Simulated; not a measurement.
Scan of CH₂⁺, doublet

Starting geometry (PBE0/def2-TZVP stationary point for this spin, not checked as a minimum):

```yaml
atoms:
  - { symbol: C, position_ang: [0.0000, 0.0000, 0.0000] }
  - { symbol: H, position_ang: [0.0000, 0.0000, -1.0935] }
  - { symbol: H, position_ang: [0.0000, 0.0000, 1.0935] }
```

From there all distances are scaled together; atoms are numbered as listed. Energies are in kcal/mol, counted from the starting geometry at the same level.

Basis cc-pVTZ. Only valence electrons are correlated (noble-gas cores frozen). Prefix R: restricted or restricted open-shell reference. Active spaces: valence = (5e, 6o) chosen from the atoms' valence shells.

For open shells CISD is restricted-active-space CI with the open shells as a complete middle space. Runs in a small pair space aren't shown, since their orbitals change along the scan. A value is left out where its run failed or describes another state than the reference as far as symmetry and spin tell, or, spin-broken singlets apart, can't be checked. So is a cluster or MP2 value whose T1 reaches 0.2, or 0.1 on a determinant over 1 eV above the lowest, or whose CCSD ends far below full CI on such a determinant.

Full CI is exact within this basis and frozen core; it isn't the basis-set limit.

```json
{"scale of all distances": "0.878", "full CI": "17.3", "unpaired electrons (full CI)": "1.01", "error CISD": "-0.5", "error RCCSD": "-0.3", "error RCCSD(T)": "-0.1", "error BCCD(T)": "-0.1", "error RCCSDT(Q)": "0.0", "error NEVPT4(SD) (valence space)": "-0.1"}
{"scale of all distances": "1.000", "full CI": "0.0", "unpaired electrons (full CI)": "1.02", "error CISD": "0.0", "error RCCSD": "0.0", "error RCCSD(T)": "0.0", "error BCCD(T)": "0.0", "error RCCSDT(Q)": "0.0", "error NEVPT4(SD) (valence space)": "0.0"}
{"scale of all distances": "1.119", "full CI": "10.6", "unpaired electrons (full CI)": "1.03", "error CISD": "0.6", "error RCCSD": "0.3", "error RCCSD(T)": "0.1", "error BCCD(T)": "0.1", "error RCCSDT(Q)": "0.0", "error NEVPT4(SD) (valence space)": "0.1"}
{"scale of all distances": "1.287", "full CI": "43.9", "unpaired electrons (full CI)": "1.05", "error CISD": "1.7", "error RCCSD": "0.9", "error RCCSD(T)": "0.2", "error BCCD(T)": "0.2", "error RCCSDT(Q)": "0.0", "error NEVPT4(SD) (valence space)": "0.3"}
{"scale of all distances": "1.493", "full CI": "89.8", "unpaired electrons (full CI)": "1.11", "error CISD": "3.5", "error RCCSD": "1.8", "error RCCSD(T)": "0.4", "error BCCD(T)": "0.4", "error RCCSDT(Q)": "0.0", "error NEVPT4(SD) (valence space)": "0.5"}
{"scale of all distances": "1.759", "full CI": "138.4", "unpaired electrons (full CI)": "1.34", "error CISD": "6.8", "error RCCSD": "3.4", "error RCCSD(T)": "0.7", "error BCCD(T)": "0.7", "error RCCSDT(Q)": "0.0", "error NEVPT4(SD) (valence space)": "0.8"}
{"scale of all distances": "1.960", "full CI": "163.4", "unpaired electrons (full CI)": "1.74", "error CISD": "10.4", "error RCCSD": "4.6*", "error RCCSD(T)": "0.6*", "error BCCD(T)": "0.7*", "error RCCSDT(Q)": "0.0*", "error NEVPT4(SD) (valence space)": "1.1"}
{"scale of all distances": "2.361", "full CI": "188.8", "unpaired electrons (full CI)": "2.68", "error CISD": "15.2", "error RCCSD": "–", "error RCCSD(T)": "–", "error BCCD(T)": "–", "error RCCSDT(Q)": "–", "error NEVPT4(SD) (valence space)": "–"}
```

An asterisk marks runs whose energy the program itself flagged as in doubt.

Unpaired electrons are Σ n²(2−n)² over natural occupations. Errors are those of relative energies. In total energy the starting point itself misses full CI by: CISD 3.1, RCCSD 1.7, RCCSD(T) 0.3, BCCD(T) 0.3, RCCSDT(Q) 0.0, NEVPT4(SD) (valence space) 0.9 kcal/mol.

Spread of the error over the points with a reference, to 2.361 (largest less smallest): RCCSDT(Q) 0.0 (7 of 8 points), RCCSD(T) 0.8 (7 of 8 points), BCCD(T) 0.8 (7 of 8 points), NEVPT4(SD) (valence space) 1.1 (7 of 8 points), RCCSD 4.9 (7 of 8 points), CISD 15.7 kcal/mol.

Going outwards, the relative energy of CISD first misses by more than 1.0 kcal/mol at 1.287.

Going outwards, the relative energy of NEVPT4(SD) (valence space) first misses by more than 1.0 kcal/mol at 1.960.

CISD is cut at a fixed excitation level from one determinant, and lies 15.2 kcal/mol too high at 2.361.

Timing: 177 timed runs behind this (inputs of 3 atoms) took 0.18 s to 8.4 min of wall time each (median 2 s), on one thread of Arm Neoverse N1. For example: PBE0/cc-pVTZ (8 runs), 0.69 to 5.5 s each; PBE/cc-pVTZ (8 runs), 0.9 to 11 s each; BCCD(T)/cc-pVTZ (8 runs), 2 to 14 s each; CCSD(T)/cc-pVTZ (16 runs), 1.4 to 19 s each; CCSDT(Q)/cc-pVTZ (16 runs), 28 s to 2.3 min each. Launch command: `dft run in.yaml --threads 1 --pin off --events-out ev --progress --plain --max-ram 2393MiB`. Each time covers all that its run computed. The hosts were shared with other jobs. The program was a development build.
